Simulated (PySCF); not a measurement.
**One elementary step**

Start structure (CH3FOS2, singlet), relaxed at PBE0-D4/def2-TZVP:

```
8
angstrom
H -0.9643 -0.6689 0.4277
O -0.1976 -0.2314 0.8732
C 0.5535 0.3638 -0.0197
S 1.9374 1.1723 0.6372
S 0.2925 0.3997 -1.6503
H -1.3750 -0.7075 -1.3754
F -1.9920 -1.1763 -0.7974
H 1.6896 0.8520 1.9210
```

The step: CH₂OS₂ ([OH][C]([S])[SH]) + HF → CH₂OS₂ ([O][C]([SH])[SH]) + HF; bonds formed: H1–F7, S5–H6; bonds broken: H1–O2, H6–F7. Program: PySCF 2.14 with density fitting (its default auxiliary sets; JK sets also for MP2 and CCSD(T)). Basis: def2-TZVPP and def2-QZVPP. Cores are frozen in the correlated methods. Extrapolation: Hartree–Fock as exp(−7.88 √X), correlation as X^−2.97. Energies below are by CCSD(T) at an estimated basis limit (MP2 extrapolated from triple and quadruple zeta, plus CCSD(T) − MP2 in triple zeta).

Problem. What are the electronic barrier and the energy of the step, from the start structure to the end structure? (An estimate is asked for; the value comes from the calculation.)

Solution. Computed: Barrier 0.485 eV; step energy -0.109 eV (downhill); reverse barrier, their difference, 0.594 eV. Barrier and step energy count from the start structure, the reverse barrier from the end structure.

The saddle point: One imaginary mode of 1242i cm⁻¹.
```tsv
pair	start (Å)	saddle (Å)	end (Å)
H1–F7	1.68	1.19	0.95
S5–H6	2.02	1.54	1.35
H1–O2	0.99	1.16	1.63
H6–F7	0.97	1.25	2.09
```

Zero-point energy (harmonic, PBE0-D4): ZPE is 1.195 eV at the start and 1.034 eV at the saddle, so the barrier goes from 0.485 to 0.324 eV.

T1 diagnostic: at most 0.017.

Labels in which every atom is bracketed show which atoms are joined, not bond orders.

For scale, one of the runs: CCSD(T)/def2-TZVPP, 219 basis functions, launched by `OMP_NUM_THREADS=4 python run.py`. Time: 18 min of wall clock on 4 CPU threads of an Intel Xeon; the host was shared. Peak host memory: 4 GiB.
